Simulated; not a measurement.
System: solid ammonia. Method: LDA (PAW).

Run with plane-wave cutoff 520 eV, 8×8×8 k mesh, Fermi–Dirac smearing 0.01 eV, scalar-relativistic PAW data made under PBE.

Properties against volume:

Shape and atoms are relaxed at each volume.

| V (Å³/atom) | P (GPa) | direct gap at Γ (eV) |
|---|---|---|
| 6.353 | 0.64 | 4.727 |
| 6.485 | 0.28 | 4.644 |
| 6.618 | -0.01 | 4.566 |
| 6.750 | -0.33 | 4.494 |
| 6.882 | -0.58 | 4.426 |

A straight line through the gaps at Γ against ln V gives a volume deformation potential dE_g(Γ)/d ln V of -3.8 eV: the gap at Γ widens under compression.
